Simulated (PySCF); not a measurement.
# C3H3N3: reorganisation energies

Wanted: reorganisation energies for C3H3N3 (`c1ncncn1`).

Programs: PySCF 2.14.0, with routines of our own; each step states its level. All values are computed. Atoms count from 0.

## (1) The system as given

9 atoms, charge 0, multiplicity 1; geometry from: GFN2-xTB.

## (2) Optimising the geometry at PBE/def2-SVPD

What the job is given:

```
{"job": {"xc": "PBE", "basis": "def2-SVPD", "grid": 1, "kind": "geom"}, "charge": 0, "multiplicity": 1}
C      1.154624    -0.539589    -0.197011
N      0.099437    -1.336126    -0.173266
C     -1.058754    -0.727143    -0.363486
N     -1.213986     0.569959    -0.568374
C     -0.091329     1.268498    -0.571822
N      1.119013     0.768150    -0.389975
H      2.125801    -0.994273    -0.045184
H     -1.951750    -1.339623    -0.349247
H     -0.169494     2.336141    -0.735684
```

Launch:

```console
$ OMP_NUM_THREADS=1 python excited_run.py task.json out
```

This one command runs all jobs of the session in turn.

What it wrote:

```text
step   0  E = -279.84851822  max force = 0.022679
step   1  E = -279.85162948  max force = 0.002653
step   2  E = -279.85164769  max force = 0.001082
step   3  E = -279.85164994  max force = 0.000450
optimisation converged
```

It took 24 s on 1 thread of Arm Neoverse V1, shared host; peak memory 0.52 GiB.

Step by step:

```csv
step,energy from step 0 (eV),largest force component (eV/Å)
0,0.0000,1.1662
1,-0.0847,0.1364
2,-0.0852,0.0556
3,-0.0852,0.0231
```

Distances of close pairs at the start and the end, largest changes first:

```csv
bond,before (Å),after (Å),change (Å)
C2–H7,1.083,1.103,+0.021
C4–H8,1.083,1.103,+0.020
C0–H6,1.083,1.103,+0.020
N3–C4,1.322,1.342,+0.019
C0–N1,1.322,1.342,+0.019
C4–N5,1.322,1.342,+0.019
N1–C2,1.322,1.342,+0.019
C2–N3,1.322,1.342,+0.019
```

The final coordinates are the input of the step that follows.

```csv
at the end point,value
point group (found at 0.08 Å tolerance),D3h
"rotational constants (GHz, main isotopes)","6.385, 6.384, 3.192"
dipole moment (D),0.00
```

## (3) Relaxation of an ion (C3H3N3+ (doublet)): UKS PBE/def2-SVPD

What the job is given:

```
{"job": {"kind": "ionopt", "ions": [1], "xc": "PBE", "basis": "def2-SVPD", "grid": 1}, "charge": 1, "multiplicity": 2}
C      1.148548    -0.658669    -0.213389
N      0.079819    -1.469525    -0.187282
C     -1.092928    -0.846894    -0.379670
N     -1.254172     0.469029    -0.585346
C     -0.112233     1.173447    -0.590305
N      1.117567     0.668036    -0.410680
H      2.137800    -1.122619    -0.059342
H     -2.003075    -1.470663    -0.367625
H     -0.191219     2.261469    -0.756437
```

Level: UKS PBE/def2-SVPD geometry optimisation of the ion from the geometry of its parent, gas phase.

What it wrote:

```text
step       E/Eh        max force   <S^2>
  0    -279.49002576   0.051345   0.7542
  1    -279.49787131   0.018752   0.7543
  2    -279.50109442   0.007170   0.7541
  3    -279.50152258   0.004297   0.7541
  4    -279.50157382   0.001698   0.7541
  5    -279.50159408   0.000548   0.7541
  6    -279.50159422   0.000234   0.7541
optimisation converged
```

Run time: 4.7 min. Hardware: 1 thread of Arm Neoverse V1, shared host; peak memory 0.66 GiB.

Key values:

```csv
quantity,value
geometry moved (RMSD),0.059 Å
⟨S²⟩,0.754
```

Bonds of the start that changed most:

```csv
bond,start (Å),end (Å)
C0–N1,1.342,1.328
N1–C2,1.342,1.328
N3–C4,1.342,1.333
C4–N5,1.342,1.333
C4–H8,1.103,1.110
N5–C0,1.342,1.343
```

Mulliken spin populations:

```csv
atom,value (e)
C0,-0.04
N1,0.57
C2,-0.04
N3,0.24
C4,-0.06
N5,0.23
H6,0.01
H7,0.01
H8,0.05
```

## (4) Relaxation of an ion (C₃H₃N₃− (doublet)): UKS PBE/def2-SVPD

The job, as its differences from that of step 3:

```diff
@@ -1,2 +1,2 @@
-{"job": {"kind": "ionopt", "ions": [1], "xc": "PBE", "basis": "def2-SVPD", "grid": 1}, "charge": 1, "multiplicity": 2}
+{"job": {"kind": "ionopt", "ions": [-1], "xc": "PBE", "basis": "def2-SVPD", "grid": 1}, "charge": -1, "multiplicity": 2}
 C      1.148548    -0.658669    -0.213389
```

Method: UKS PBE/def2-SVPD geometry optimisation of the ion from the geometry of its parent, gas phase.

What it wrote:

```text
step       E/Eh        max force   <S^2>
  0    -279.84476887   0.049433   0.7546
  1    -279.85084780   0.007887   0.7551
  2    -279.85104963   0.002710   0.7552
  3    -279.85109895   0.002670   0.7554
  4    -279.85112312   0.002191   0.7554
  5    -279.85116181   0.002607   0.7556
  6    -279.85119676   0.004151   0.7560
  7    -279.85123151   0.002859   0.7560
  8    -279.85126786   0.000994   0.7562
  9    -279.85127235   0.000520   0.7562
 10    -279.85127322   0.000272   0.7562
optimisation converged
```

Wall time 1.9 min (1 thread of Arm Neoverse V1, shared host); peak memory 0.61 GiB.

In short:

```csv
quantity,value
geometry moved (RMSD),0.030 Å
⟨S²⟩,0.756
```

Bonds of the start that changed most:

```csv
bond,start (Å),end (Å)
C2–N3,1.342,1.410
N5–C0,1.342,1.410
C4–H8,1.103,1.114
C4–N5,1.342,1.338
N1–C2,1.342,1.338
N3–C4,1.342,1.339
```

## (5) Reorganisation energies: UKS PBE/def2-SVPD

The job, as its differences from that of step 4:

```diff
@@ -1,2 +1,2 @@
-{"job": {"kind": "ionopt", "ions": [-1], "xc": "PBE", "basis": "def2-SVPD", "grid": 1}, "charge": -1, "multiplicity": 2}
+{"job": {"kind": "reorg", "ions": [1, -1], "xc": "PBE", "basis": "def2-SVPD", "grid": 1}, "charge": 0, "multiplicity": 1}
 C      1.148548    -0.658669    -0.213389
```

Method: UKS PBE/def2-SVPD four-point reorganisation energy, gas phase.

What it wrote:

```text
final grid: 38320 points
cycle   1  E = -279.8105638278  dE =  8.328e-01  |g| = 4.219e-01  |ddm| = 5.347e+00
cycle   2  E = -279.6835234393  dE =  1.270e-01  |g| = 8.574e-01  |ddm| = 3.066e+00
cycle   3  E = -279.8502077069  dE = -1.667e-01  |g| = 7.743e-02  |ddm| = 1.929e+00
cycle   4  E = -279.8516329349  dE = -1.425e-03  |g| = 7.851e-03  |ddm| = 1.342e-01
cycle   5  E = -279.8516461750  dE = -1.324e-05  |g| = 3.761e-03  |ddm| = 2.602e-02
cycle   6  E = -279.8516498685  dE = -3.694e-06  |g| = 5.107e-04  |ddm| = 8.251e-03
cycle   7  E = -279.8516498246  dE =  4.397e-08  |g| = 6.589e-04  |ddm| = 1.878e-03
cycle   8  E = -279.8516499363  dE = -1.117e-07  |g| = 1.901e-05  |ddm| = 1.062e-03
cycle   9  E = -279.8516499364  dE = -8.572e-11  |g| = 8.231e-06  |ddm| = 5.312e-05
converged SCF energy = -279.8516499364

hole transfer: vertical 9.9024 eV, relaxation of the ion converged
  adiabatic 9.5255 eV, lambda(ion) 0.3769, lambda(parent) 0.4136, total 0.7905 eV

electron transfer: vertical -0.2132 eV, relaxation of the ion converged
  adiabatic -0.0103 eV, lambda(ion) 0.2030, lambda(parent) 0.2071, total 0.4101 eV
```

Run time: 5.3 s. Hardware: 1 thread of Arm Neoverse V1, shared host; peak memory 0.54 GiB.

## (6) Results

| quantity | value |
| --- | --- |
| point group | D3h |
| rotational constants (main isotopes) | 6.39, 6.38, 3.19 GHz |
| geometry moved (RMSD) (step 3, UKS PBE/def2-SVPD) | 0.059 Å |
| geometry moved (RMSD) (step 4, UKS PBE/def2-SVPD) | 0.030 Å |
| hole reorganisation energy (step 5, UKS PBE/def2-SVPD) | 0.7905 eV |
| electron reorganisation energy (step 5, UKS PBE/def2-SVPD) | 0.4101 eV (the anion is unbound at the neutral's geometry) |

Relaxing lowered the energy by 0.085 eV in 3 steps; the bonded pair that moved most is C2–H7 (with another pair as far), from 1.083 to 1.103 Å. No frequency check was run at this level, so the end point may be a saddle. In step 3 (relaxation of an ion), among the bonds C0–N1 changes most, from 1.342 to 1.328 Å. The extra electron is unbound or barely bound here, so the anion's values hang on the basis. In step 4 (relaxation of an ion), among the bonds C2–N3 changes most, from 1.342 to 1.410 Å.
